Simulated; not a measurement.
Results of r²SCAN (PAW) for 1T (CdI2-type) TiSe2 (undistorted form, which takes a superstructure on cooling).

Run with plane-wave cutoff 560 eV, 18×18×10 k mesh (along the axes of the cell as run), Fermi–Dirac smearing 0.05 eV, no spin polarisation, scalar-relativistic PAW data made under PBE.

The cell is scaled about its equilibrium volume:

Shape and atoms are relaxed at each volume.

```json
[
 {"V (Å³/atom)": "22.184", "P (GPa)": "0.98", "c (Å)": "6.117", "a (Å)": "3.544"},
 {"V (Å³/atom)": "22.646", "P (GPa)": "0.42", "c (Å)": "6.212", "a (Å)": "3.554"},
 {"V (Å³/atom)": "23.108", "P (GPa)": "0.01", "c (Å)": "6.311", "a (Å)": "3.561"},
 {"V (Å³/atom)": "23.570", "P (GPa)": "-0.31", "c (Å)": "6.415", "a (Å)": "3.568"},
 {"V (Å³/atom)": "24.032", "P (GPa)": "-0.50", "c (Å)": "6.527", "a (Å)": "3.571"}
]
```

Note: for a layered or molecular solid the relaxed cell lies over 5 % above the published volume, where the minimum can be shallow; the cell comes from a level without a dispersion term, which matters for the spacing of layers, chains or molecules; the bulk modulus comes from volumes at which shape and atoms were relaxed.
